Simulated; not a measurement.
System: NO (charge 0, doublet). 
Geometry from a B3LYP-D3(BJ)/def2-TZVP optimisation:
SMILES: [N][O]
```xyz
2

N      0.0000     0.0000    -0.6106
O      0.0000     0.0000     0.5343
```
Charge 0, spin multiplicity 2.

Basis-set convergence of Hartree-Fock and MP2 correlation energies (hartree) with the program. Cores are frozen in the correlated levels unless marked. Open shells are spin-unrestricted. No spin-orbit coupling. Non-relativistic.

```tsv
basis	functions	E(HF)	E(corr, MP2)
def2-SVPD	43	-129.14759	-0.32737
def2-TZVPPD	77	-129.30398	-0.39531
def2-QZVPPD	129	-129.30924	-0.42421
```

Extrapolating the two largest sets (X = 3 and 4) as X^-3: E(corr) = (64·(-0.42421) - 27·(-0.39531))/37 = -0.4453 Eh, an estimate of the basis-set limit. The largest set recovers 95.3 % of it, the smallest 73.5 %.
